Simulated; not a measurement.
The input, for the program:

```yaml
crystal:
  periodic: [false, false, false]
  atoms:
    - {symbol: C, position_ang: [0.000000, -1.191151, 1.729045]}
    - {symbol: Ga, position_ang: [0.000000, 0.296335, 0.491689]}
    - {symbol: Cl, position_ang: [0.000000, -0.229904, -1.579353]}
    - {symbol: H, position_ang: [0.000000, 1.781823, 0.936251]}
basis:
  gaussian: {orbitals: def2-SVP}
magnetization: {spin_polarized: true, initial_magnetization: 1}
correlation: {method: mp2, electrons: outside_noble_gas}
symmetry: c1
```

```sh
$ dft run in.yaml --threads 1 --pin off --events-out ev --progress --plain --max-ram 2393MiB
```

Question: One thing in this input was set wrong on purpose, beside settings that are merely unusual. What is the gravest fault, and what does the program do?

Answer: Unknown input key. How the run ends: refused.
```
Error: YAML parse error: error: line 12 column 1: unknown field `symmetry`, expected one of crystal, accuracy, basis, kpoints, hamiltonian, magnetization, projection, total_charge, correlation, batch, efield, external_charges, scf, relax, neb, saddle, md, ramp, phonons, dielectric, real_time, elastic, magnetic_configurations, gw, evaluate, workflow, output, checkpoint, execution
  --> <input>:12:1
   |
10 | magnetization: {spin_polarized: true, initial_magnetization: 1}
11 | correlation: {method: mp2, electrons: outside_noble_gas}
12 | symmetry: c1
   | ^ unknown field `symmetry`, expected one of crystal, accuracy, basis, kpoints, hamiltonian, magnetization, projection, total_charge, correlation, batch, efield, external_charges, scf, relax, neb, saddle, md, ramp, phonons, dielectric, real_time, elastic, magnetic_configurations, gw, evaluate, workflow, output, checkpoint, execution
```

Run time: the MP2/def2-SVP run behind this (4 atoms in its input) lasted 0.03 s of wall time on one thread of Arm Neoverse V1. The host was shared with other jobs. The program was a development build.
